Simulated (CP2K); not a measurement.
# CH4O2S (SMILES OC(O)S): AM1

Aim: the vertical electron affinity of CH4O2S at AM1, from 2 runs. 

The calculation is run with CP2K 2026.2.

1 further run of the same task is left out (set aside as unsound or not needed).

### 1 The molecule

The species is CH4O2S (8 atoms), meant as a singlet with charge 0. SMILES: `OC(O)S`. The coordinates come from a GFN2-xTB relaxation. This is one conformer, not always the lowest.

Bond lengths: O1–C2 1.387 Å, C2–O3 1.373 Å, C2–S4 1.841 Å, O1–H5 0.965 Å, C2–H6 1.097 Å, O3–H7 0.967 Å, S4–H8 1.331 Å. Angles: O1–C2–O3 113.1°, O1–C2–S4 105.4°, O3–C2–S4 112.7°, O1–C2–H6 113.0°, O3–C2–H6 106.2°, S4–C2–H6 106.3°, C2–O1–H5 110.2°, C2–O3–H7 110.2°, C2–S4–H8 94.1°.

### 2 Energy and forces at AM1

Contents of gas.inp:

```
&GLOBAL
    PROJECT_NAME gas
    RUN_TYPE ENERGY_FORCE
    PRINT_LEVEL MEDIUM
&END GLOBAL
&FORCE_EVAL
    METHOD Quickstep
    &DFT
        CHARGE 0
        MULTIPLICITY 1
        &QS
            METHOD AM1
            EPS_DEFAULT 1.0E-10
            &SE
                &COULOMB
                    CUTOFF [angstrom] 50
                    RC_RANGE [angstrom] 0
                &END COULOMB
                &EXCHANGE
                    CUTOFF [angstrom] 50
                    RC_RANGE [angstrom] 0
                &END EXCHANGE
            &END SE
        &END QS
        &POISSON
            PERIODIC NONE
            POISSON_SOLVER ANALYTIC
        &END POISSON
        &SCF
            SCF_GUESS ATOMIC
            EPS_SCF 1.0E-07
            MAX_SCF 100
            &DIAGONALIZATION
                ALGORITHM STANDARD
            &END DIAGONALIZATION
            &MIXING
                METHOD DIRECT_P_MIXING
                ALPHA 0.4
            &END MIXING
        &END SCF
        &PRINT
            &MOMENTS
                PERIODIC F
                REFERENCE COM
                MAX_MOMENT 1
            &END MOMENTS
            &MO ON
                ENERGIES T
                OCCUPATION_NUMBERS T
                NDIGITS 6
                &EACH
                    QS_SCF 0
                &END EACH
                ADD_LAST NUMERIC
            &END MO
            &HIRSHFELD OFF
            &END HIRSHFELD
        &END PRINT
    &END DFT
    &SUBSYS
        &CELL
            ABC [angstrom] 18.7 19 18.3
            PERIODIC NONE
        &END CELL
        &COORD
            SCALED T
            O    0.43706417   0.53463605   0.45806803
            C    0.47782193   0.54133079   0.52102432
            O    0.54571230   0.56573605   0.50779098
            S    0.47725080   0.45354974   0.56365929
            H    0.42897594   0.58023711   0.43634071
            H    0.45417380   0.57746132   0.56107568
            H    0.57102406   0.53360395   0.47597295
            H    0.46771604   0.41976289   0.50072158
        &END COORD
    &END SUBSYS
    &PRINT
        &FORCES ON
        &END FORCES
    &END PRINT
&END FORCE_EVAL
```

Launch:

```
OMP_NUM_THREADS=1 cp2k.psmp -i gas.inp -o gas.out
```

What it wrote:

```text
CP2K| version string:                                       CP2K version 2026.2
 CP2K| Input file name                                                   gas.inp

 GLOBAL| Basis set file name                                           BASIS_SET
 GLOBAL| Potential file name                                           POTENTIAL
 GLOBAL| Coordinate file name                                      __STD_INPUT__
 GLOBAL| Method name                                                        CP2K
 GLOBAL| Project name                                                        gas
 GLOBAL| Run type                                                   ENERGY_FORCE
 GLOBAL| FFT library                                                       FFTW3
 GLOBAL| Diagonalization library                                       ScaLAPACK
 GLOBAL| Global print level                                               MEDIUM
 GLOBAL| Total number of message passing processes                             1
 GLOBAL| Number of threads for this process                                    1
 GLOBAL| CPU model name                                 Intel(R) Xeon(R) 6975P-C

 CELL| Volume [angstrom^3]:                                          6501.990000
 CELL| Vector a [angstrom]:      18.700     0.000     0.000   |a| =    18.700000
 CELL| Vector b [angstrom]:       0.000    19.000     0.000   |b| =    19.000000
 CELL| Vector c [angstrom]:       0.000     0.000    18.300   |c| =    18.300000
 CELL| Angle (b,c), alpha [degree]:                                    90.000000
 CELL| Angle (a,c), beta  [degree]:                                    90.000000
 CELL| Angle (a,b), gamma [degree]:                                    90.000000
 CELL| Numerically orthorhombic:                                             YES
 CELL| Periodicity                                                          NONE

 GENERATE|  Preliminary Number of Bonds generated:                             0
 GENERATE|  Achieved consistency in connectivity generation.

                                   2008 - 2015

 SEMIEMPIRICAL|                             Coulomb Integral cutoff/taper values
 SEMIEMPIRICAL| Cutoff [a.u.]                                             94.486
 SEMIEMPIRICAL| Taper  [a.u.]                                             94.486
 SEMIEMPIRICAL| Range  [a.u.]                                              0.000

 SEMIEMPIRICAL|                            Exchange Integral cutoff/taper values
 SEMIEMPIRICAL| Cutoff [a.u.]                                             94.486
 SEMIEMPIRICAL| Taper  [a.u.]                                             94.486
 SEMIEMPIRICAL| Range  [a.u.]                                              0.000

 ATOMIC KIND INFORMATION

  1. Atomic kind: O                                     Number of atoms:       2

     Orbital Basis Set                                             Oxygen_STO-6G

       Number of orbital shell sets:                                           2
       Number of orbital shells:                                               2
       Number of primitive Cartesian functions:                               12
       Number of Cartesian basis functions:                                    4
       Number of spherical basis functions:                                    4
       Norm type:                                                              2

     AE Potential information for                                         Oxygen
       Gaussian exponent of the core charge distribution:               3.753049
       Electronic configuration (s p d ...):                       2   4   0   0

  2. Atomic kind: C                                     Number of atoms:       1

     Orbital Basis Set                                             Carbon_STO-6G

       Number of orbital shell sets:                                           2
       Number of orbital shells:                                               2
       Number of primitive Cartesian functions:                               12
       Number of Cartesian basis functions:                                    4
       Number of spherical basis functions:                                    4
       Norm type:                                                              2

     AE Potential information for                                         Carbon
       Gaussian exponent of the core charge distribution:               3.373250
       Electronic configuration (s p d ...):                       2   2   0   0

  3. Atomic kind: S                                     Number of atoms:       1

     Orbital Basis Set                                             Sulfur_STO-6G

       Number of orbital shell sets:                                           2
       Number of orbital shells:                                               2
       Number of primitive Cartesian functions:                               12
       Number of Cartesian basis functions:                                    4
       Number of spherical basis functions:                                    4
       Norm type:                                                              2

     AE Potential information for                                         Sulfur
       Gaussian exponent of the core charge distribution:               1.922338
       Electronic configuration (s p d ...):                       2   4   0   0

  4. Atomic kind: H                                     Number of atoms:       4

     Orbital Basis Set                                           Hydrogen_STO-6G

       Number of orbital shell sets:                                           1
       Number of orbital shells:                                               1
       Number of primitive Cartesian functions:                                6
       Number of Cartesian basis functions:                                    1
       Number of spherical basis functions:                                    1
       Norm type:                                                              2

     AE Potential information for                                       Hydrogen
       Gaussian exponent of the core charge distribution:              12.500000
       Electronic configuration (s p d ...):                       1   0   0   0

 MOLECULE KIND INFORMATION

 All atoms are their own molecule, skipping detailed information

 TOTAL NUMBERS AND MAXIMUM NUMBERS

  Total number of            - Atomic kinds:                                   4
                             - Atoms:                                          8
                             - Shell sets:                                    12
                             - Shells:                                        12
                             - Primitive Cartesian functions:                 72
                             - Cartesian basis functions:                     20
                             - Spherical basis functions:                     20

  Maximum angular momentum of the orbital basis functions:                     1

 MODULE QUICKSTEP: ATOMIC COORDINATES IN ANGSTROM

   Atom Kind Element         X             Y             Z       Z(eff)     Mass
      1    1 O     8      8.173100     10.158085      8.382645   6.0000  15.9994
      2    2 C     6      8.935270     10.285285      9.534745   4.0000  12.0107
      3    1 O     8     10.204820     10.748985      9.292575   6.0000  15.9994
      4    3 S    16      8.924590      8.617445     10.314965   6.0000  32.0650
      5    4 H     1      8.021850     11.024505      7.985035   1.0000   1.0079
      6    4 H     1      8.493050     10.971765     10.267685   1.0000   1.0079
      7    4 H     1     10.678150     10.138475      8.710305   1.0000   1.0079
      8    4 H     1      8.746290      7.975495      9.163205   1.0000   1.0079

 SCF PARAMETERS         Density guess:                                    ATOMIC
                        --------------------------------------------------------
                        max_scf:                                             100
                        max_scf_history:                                       0
                        max_diis:                                              4
                        --------------------------------------------------------
                        eps_scf:                                        1.00E-07
                        eps_scf_history:                                0.00E+00
                        eps_diis:                                       1.00E-01
                        eps_eigval:                                     1.00E-05
                        --------------------------------------------------------
                        level_shift [a.u.]:                             0.000000
                        --------------------------------------------------------
                        Mixing method:                           DIRECT_P_MIXING
                        --------------------------------------------------------
                        No outer SCF

 PW_GRID| Information for grid number                                          1
 PW_GRID| Cutoff [a.u.]                                                      1.0
 PW_GRID| spherical cutoff:                                                   NO
 PW_GRID|   Bounds   1             -7       7                Points:          15
 PW_GRID|   Bounds   2             -9       8                Points:          18
 PW_GRID|   Bounds   3             -7       7                Points:          15
 PW_GRID| Volume element (a.u.^3)   10.83         Volume (a.u.^3)     43877.6040
 PW_GRID| Grid span                                                    FULLSPACE

 POISSON| Solver                                                        ANALYTIC
 POISSON| Periodicity                                                       NONE

 Extrapolation method: initial_guess

 Number of electrons:                                                         26
 Number of occupied orbitals:                                                 13
 Number of molecular orbitals:                                                13

 Number of orbital functions:                                                 20
 Number of independent orbital functions:                                     20

 SCF WAVEFUNCTION OPTIMIZATION

  Step     Update method      Time    Convergence         Total energy    Change
  ------------------------------------------------------------------------------
     1 P_Mix/Diag. 0.40E+00    0.0     0.76836065       -31.8636759220 -3.19E+01
     2 P_Mix/Diag. 0.40E+00    0.0     0.48633538       -33.7476917275 -1.88E+00
     3 P_Mix/Diag. 0.40E+00    0.0     0.30932406       -35.0882511373 -1.34E+00
     4 P_Mix/Diag. 0.40E+00    0.0     0.19664203       -35.9750388689 -8.87E-01
     5 P_Mix/Diag. 0.40E+00    0.0     0.12554604       -36.5399452448 -5.65E-01
     6 P_Mix/Diag. 0.40E+00    0.0     0.08547700       -36.8923689963 -3.52E-01
     7 DIIS/Diag.  0.80E-02    0.0     0.14596290       -37.1096145921 -2.17E-01
     8 P_Mix/Diag. 0.40E+00    0.0     0.00071377       -37.4493938529 -3.40E-01
     9 DIIS/Diag.  0.57E-04    0.0     0.00056999       -37.4493949452 -1.09E-06
    10 DIIS/Diag.  0.89E-04    0.0     0.00017379       -37.4493972155 -2.27E-06
    11 DIIS/Diag.  0.15E-03    0.0     0.00022682       -37.4493969256  2.90E-07
    12 DIIS/Diag.  0.13E-03    0.0     0.00004527       -37.4493970610 -1.35E-07
    13 DIIS/Diag.  0.15E-03    0.0     0.00048283       -37.4493969876  7.35E-08
    14 DIIS/Diag.  0.41E-05    0.0     0.00001063       -37.4493974722 -4.85E-07
    15 DIIS/Diag.  0.16E-05    0.0     0.00000622       -37.4493974724 -2.35E-10
    16 DIIS/Diag.  0.33E-06    0.0     0.00000133       -37.4493974724 -4.25E-11
    17 DIIS/Diag.  0.73E-07    0.0     0.00000012       -37.4493974724 -1.91E-12
    18 DIIS/Diag.  0.51E-07    0.0     0.00000014       -37.4493974724 -7.11E-14
    19 DIIS/Diag.  0.49E-07    0.0     0.00000008       -37.4493974724 -7.11E-15

  *** SCF run converged in    19 steps ***

  Core-core repulsion energy [eV]:                           1761.50495540550583
  Core Hamiltonian energy [eV]:                             -1674.11087912996049
  Two-electron integral energy [eV]:                        -2212.88801218978915
  Electronic energy [eV]:                                   -2780.55488522485530

  Total energy [eV]:                                        -1019.04992981934925

  Atomic reference energy [eV]:                              1014.82547295952236
  Heat of formation [kcal/mol]:                               -97.41829719826539

 MO| EIGENVALUES AND OCCUPATION NUMBERS
 MO|
 MO|  Index      Eigenvalue [a.u.]        Eigenvalue [eV]             Occupation
 MO|      1              -1.483509             -40.368335               2.000000
 MO|      2              -1.356084             -36.900927               2.000000
 MO|      3              -0.984599             -26.792293               2.000000
 MO|      4              -0.780647             -21.242481               2.000000
 MO|      5              -0.682114             -18.561256               2.000000
 MO|      6              -0.655951             -17.849332               2.000000
 MO|      7              -0.617027             -16.790156               2.000000
 MO|      8              -0.611920             -16.651195               2.000000
 MO|      9              -0.488148             -13.283185               2.000000
 MO|     10              -0.476812             -12.974716               2.000000
 MO|     11              -0.461265             -12.551665               2.000000
 MO|     12              -0.422918             -11.508197               2.000000
 MO|     13              -0.347149              -9.446403               2.000000
 MO| Sum:                                                              26.000000
 MO| E(Fermi):           -0.347149 a.u.         -9.446403 eV

 POPULATION ANALYSIS

  # Atom   Element   Kind        Atomic population                    Net charge
       1      O         1                 6.356071                     -0.356071
       3      O         1                 6.324344                     -0.324344
       2      C         2                 3.897601                      0.102399
       4      S         3                 6.068750                     -0.068750
       5      H         4                 0.777035                      0.222965
       6      H         4                 0.862746                      0.137254
       7      H         4                 0.776566                      0.223434
       8      H         4                 0.936885                      0.063115
 # Total charge                          26.000000                     -0.000000

 SE_DIPOLE| Dipole type                                             non-periodic
 SE_DIPOLE| Moment [a.u.]           0.06562754      -0.31650057       0.69072142
 SE_DIPOLE| Moment [Debye]          0.16680855      -0.80446413       1.75563857
 SE_DIPOLE| Derivative [a.u.]       0.00000000       0.00000000       0.00000000

 ENERGY| Total FORCE_EVAL ( QS ) energy [hartree]            -37.449397472441341

 FORCES| Atomic forces [hartree/bohr]
 FORCES|   Atom     x               y               z               |f|
 FORCES|      1  4.16960623E-03 -2.65791297E-03 -1.61454394E-02   1.68856546E-02
 FORCES|      2 -9.00285863E-03 -2.26985892E-02  2.61842560E-02   3.58035288E-02
 FORCES|      3  1.45033136E-02  1.03477754E-02 -1.67867916E-02   2.44789488E-02
 FORCES|      4 -1.70756602E-03  6.39892639E-03 -1.10522455E-02   1.28846486E-02
 FORCES|      5  1.86506431E-03  2.03599366E-03  7.10167779E-04   2.85097762E-03
 FORCES|      6 -7.62503272E-03  1.26499106E-02  1.36919652E-02   2.01402898E-02
 FORCES|      7 -1.19826796E-03 -5.72706286E-04 -2.75667116E-04   1.35640368E-03
 FORCES|      8 -1.00425878E-03 -5.50339751E-03  3.67375465E-03   6.69271194E-03
 FORCES| Sum    -3.60822483E-16 -8.88178420E-16 -1.66533454E-16
 FORCES| Total atomic force                                       9.73029887E-16

 MEMORY| Estimated peak process memory [MiB]                                 187

 -------------------------------------------------------------------------------
 ----                             MULTIGRID INFO                            ----
 -------------------------------------------------------------------------------
 total grid count     :          1806              cutoff [a.u.]            1.00

 -------------------------------------------------------------------------------
 -                                                                             -
 -                                T I M I N G                                  -
 -                                                                             -
 -------------------------------------------------------------------------------
 SUBROUTINE                       CALLS  ASD         SELF TIME        TOTAL TIME
                                MAXIMUM       AVERAGE  MAXIMUM  AVERAGE  MAXIMUM
 CP2K                                 1  1.0    0.004    0.004    0.032    0.032
 qs_forces                            1  2.0    0.000    0.000    0.024    0.024
 qs_energies                          1  3.0    0.000    0.000    0.022    0.022
 scf_env_do_scf                       1  4.0    0.000    0.000    0.021    0.021
 scf_env_do_scf_inner_loop           19  5.0    0.001    0.001    0.021    0.021
 qs_scf_new_mos                      19  6.0    0.000    0.000    0.015    0.015
 calculate_dm_sparse                 19  7.0    0.000    0.000    0.007    0.007
 cp_dbcsr_plus_fm_fm_t               19  8.0    0.000    0.000    0.007    0.007
 dbcsr_multiply_generic              19  9.0    0.000    0.000    0.006    0.006
 rebuild_ks_matrix                   20  6.8    0.000    0.000    0.005    0.005
 build_se_fock_matrix                20  7.8    0.000    0.000    0.005    0.005
 qs_ks_update_qs_env                 19  6.0    0.000    0.000    0.004    0.004
 build_fock_matrix_coulomb           20  8.8    0.001    0.001    0.003    0.003
 qs_init_subsys                       1  2.0    0.001    0.001    0.003    0.003
 eigensolver_simple                  19  7.0    0.000    0.000    0.003    0.003
 -------------------------------------------------------------------------------

 -------------------------------------------------------------------------------
```

Run time: 0.9 s. Hardware: 1 thread of Intel Xeon 6975P-C (Granite Rapids), shared host; peak memory 0.19 GiB.

(Part 1 of 2 ends here.)
